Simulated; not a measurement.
in.yaml

```yaml
crystal:
  periodic: [false, false, false]
  atoms:
    - {symbol: Ga, position_ang: [0.000000, 0.052991, 0.973008]}
    - {symbol: Be, position_ang: [0.000000, -0.631515, -6.894327]}
    - {symbol: H, position_ang: [0.000000, 1.980957, -5.663121]}
basis:
  gaussian: {orbitals: cc-pVTZ, fitting: {mean_field: def2-universal-jkfit}}
correlation: {active_space: {ras: {orbitals: [3, 0, 69], electrons: 6, max_holes: 2, max_particles: 2}, fixed_orbitals: true}}
output: {forces: true}
```

```sh
$ dft run in.yaml --threads 1 --pin off --events-out ev --progress --plain --max-ram 2393MiB
```

(1) How does this run end?

Results:

(1) Out of memory. The input was made wrong on purpose (coordinates in the wrong unit), so the run isn't a sound calculation of what was asked.
```
335 factors; integrals over basis functions are off by at most 1.5e0 eV
mean field evaluation 1: about -52740.0423 eV, gradient 1.1e1 eV
mean field evaluation 2: about -52730.4740 eV, gradient 1.7e1 eV
mean field evaluation 4: about -52741.0159 eV, gradient 3.7e0 eV
mean field evaluation 8: about -52741.4520 eV, gradient 3.1e0 eV
mean field evaluation 16: about -52741.5338 eV, gradient 2.1e-6 eV
mean field evaluation 32: about -52741.5338 eV, gradient 2.5e-6 eV
mean field evaluation 64: about -52741.5255 eV, gradient 1.4e-1 eV
mean field evaluation 96: about -52741.4656 eV, gradient 2.1e0 eV
mean field -52741.53377984 eV, -1938.2156169135 hartree, gradient 2.1e-6 eV, S^2 0.000000; 10 other end points of the search recorded, 0 dependent functions left out
reference -52741.53377984 eV, -1938.2156169135 hartree; 18, 18 occupied and 69, 69 virtual orbitals, 335 factors
Error: with vectors over 31276 determinants and the model space of their search the run needs 2.61 GiB of the host's memory, and 2.33 GiB are given
refused for memory
```

Run time: the run behind this (3 atoms in its input) lasted 2.6 s of wall time on one thread of Arm Neoverse V2. The machine was shared, and the program was a development build.
